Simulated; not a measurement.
Input (RI-MP2/aug-cc-pVQZ):
A basis named .json is the Basis Set Exchange file of that set.

Input:
```yaml
crystal:
  periodic: [false, false, false]
  atoms:
    - {symbol: C, position_ang: [0.12308422, 0.72061912, -0.00429280]}
    - {symbol: N, position_ang: [-0.08838777, -0.65459201, 0.00350807]}
    - {symbol: H, position_ang: [-0.49686671, -1.03048228, 0.84594274]}
    - {symbol: H, position_ang: [-0.52475103, -1.03565837, -0.82245818]}
    - {symbol: H, position_ang: [0.46644963, 1.16516893, 0.91843734]}
    - {symbol: H, position_ang: [0.43537713, 1.15940103, -0.94072157]}
basis:
  gaussian:
    orbitals: aug-cc-pVQZ
    fitting: {mean_field: def2-universal-jkfit, correlation: aug-cc-pVQZ-RIFIT.json}
magnetization: {spin_polarized: true, initial_magnetization: 1}
correlation: {method: mp2, electrons: outside_noble_gas}
```

Output:

```
Functional definition: HF
integrals: 0.35 GiB planned
224 factors; integrals over basis functions are off by at most 3.8e0 eV
mean field: 0.93 GiB planned
mean field evaluation 1: about -2573.1087 eV, gradient 2.1e1 eV
mean field evaluation 2: about -2574.7981 eV, gradient 9.5e0 eV
mean field evaluation 4: about -2575.2383 eV, gradient 8.2e-1 eV
mean field evaluation 8: about -2575.2565 eV, gradient 2.0e-6 eV
mean field -2575.25645536 eV, -94.6389291629 hartree, gradient 1.9e-6 eV, S^2 0.763335; 0 other end points of the search recorded, 0 dependent functions left out
2 core orbitals not correlated
656 factors; their error is unknown
reference -2575.25645536 eV, -94.6389291629 hartree; 7, 6 occupied and 335, 336 virtual orbitals, 656 factors
second order -10.83751466 eV of doubles, -0.00000000 eV of singles
Total energy: -2586.09397002 eV, -95.0372004808 hartree
```

It need not be the lowest isomer of its formula.
